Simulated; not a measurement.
in.yaml

```yaml
crystal:
  periodic: [false, false, false]
  atoms:
    - {symbol: Ga, position_ang: [0.085027, 0.011544, 1.233389]}
    - {symbol: As, position_ang: [-0.079847, -0.027996, -1.183732]}
    - {symbol: H, position_ang: [-0.003227, 1.340568, 2.033519]}
    - {symbol: H, position_ang: [0.079882, -1.448359, 2.005228]}
    - {symbol: H, position_ang: [-0.023177, 1.390222, -1.368434]}
basis:
  gaussian: {orbitals: def2-SVP}
magnetization: {spin_polarized: true, initial_magnetization: 1}
correlation: {method: bccd_t, electrons: outside_noble_gas}
accuracy: high
scf: {lower_state_search: off}
output: {forces: true}
```

```sh
$ dft run in.yaml --threads 1 --pin off --events-out ev --progress --plain --max-ram 2393MiB
```

**Question.** Roughly how long does this take on 1 thread of Arm Neoverse V1, shared host, and how much host memory?

**Answer.** 39 s wall and 0.7 GiB.

```
these checks for a lower state are left out or cut short: starts, cluster_reference, orbital_swaps, neighbouring_geometries, increment
1528 factors; integrals over basis functions are off by at most 2.1e-8 eV
mean field evaluation 1: about -113161.8621 eV, gradient 8.2e0 eV
mean field evaluation 2: about -113161.8824 eV, gradient 8.2e0 eV
mean field evaluation 4: about -113162.5762 eV, gradient 1.7e0 eV
mean field evaluation 8: about -113162.5936 eV, gradient 2.0e-3 eV
mean field -113162.59357736 eV, -4158.6486096071 hartree, gradient 4.8e-8 eV, S^2 0.760233; 0 other end points of the search recorded, 0 dependent functions left out
28 core orbitals not correlated: weight in the atoms' cores, before any rotation towards them, 0.998 or more for the frozen orbitals, at most 0.001 for the correlated occupied ones
reference -113162.59357736 eV, -4158.6486096071 hartree; 6, 5 occupied and 45, 46 virtual orbitals, 1528 factors
second order -4.24429887 eV of doubles, -0.00000000 eV of singles
cycle   1  -4.96181236 eV  change   -7.2e-1 eV  update   6.6e-2
cycle   2  -5.21003203 eV  change   -2.5e-1 eV  update   2.4e-2
cycle   3  -5.22068578 eV  change   -1.1e-2 eV  update   7.6e-3
cycle   4  -5.21746546 eV  change    3.2e-3 eV  update   3.1e-3
cycle   5  -5.21642754 eV  change    1.0e-3 eV  update   1.4e-3
cycle   6  -5.21617171 eV  change    2.6e-4 eV  update   5.3e-4
...
cycle  19  -5.21633757 eV  change   -2.0e-9 eV  update   4.4e-8
cycle  20  -5.21633756 eV  change    1.6e-8 eV  update   2.8e-8
cycle  21  -5.21633755 eV  change    5.7e-9 eV  update   2.0e-8
cycle  22  -5.21633760 eV  change   -4.9e-8 eV  update   7.4e-8
cycle  23  -5.21633760 eV  change   -2.7e-9 eV  update   2.3e-8
cycle  24  -5.21633760 eV  change    2.7e-9 eV  update   9.2e-9
cycle  25  -5.21633760 eV  change   6.4e-10 eV  update   5.8e-9
cycle  26  -5.21633760 eV  change  -4.6e-10 eV  update   3.9e-9
cycle  27  -5.21633760 eV  change  -5.0e-10 eV  update   2.2e-9
cycle  28  -5.21633760 eV  change  -7.3e-11 eV  update   1.2e-9
perturbative correction -0.13620025 eV, -0.0050052670 hartree
the calculation of the forces begins
Total energy: -113167.94611521 eV, -4158.8453117451 hartree
Atom 0 at     0.085027     0.011544     1.233389 Å, force    -0.190252    -1.008530     0.467279 eV/Å
Atom 1 at    -0.079847    -0.027996    -1.183732 Å, force    -0.076708    -2.299842    -0.211224 eV/Å
Atom 2 at    -0.003227     1.340568     2.033519 Å, force     0.066193     0.381602     0.293040 eV/Å
Atom 3 at     0.079882    -1.448359     2.005228 Å, force     0.092954     0.728913    -0.376142 eV/Å
Atom 4 at    -0.023177     1.390222    -1.368434 Å, force     0.107812     2.197858    -0.172953 eV/Å
Dipole moment:     0.056600     0.137676     0.034428 e Å
Checks for a lower state left out: starts, cluster_reference, orbital_swaps, neighbouring_geometries, increment
```

Forces (eV/Å):
```
Ga  -0.190 -1.009  0.467
As  -0.077 -2.300 -0.211
H    0.066  0.382  0.293
H    0.093  0.729 -0.376
H    0.108  2.198 -0.173
```
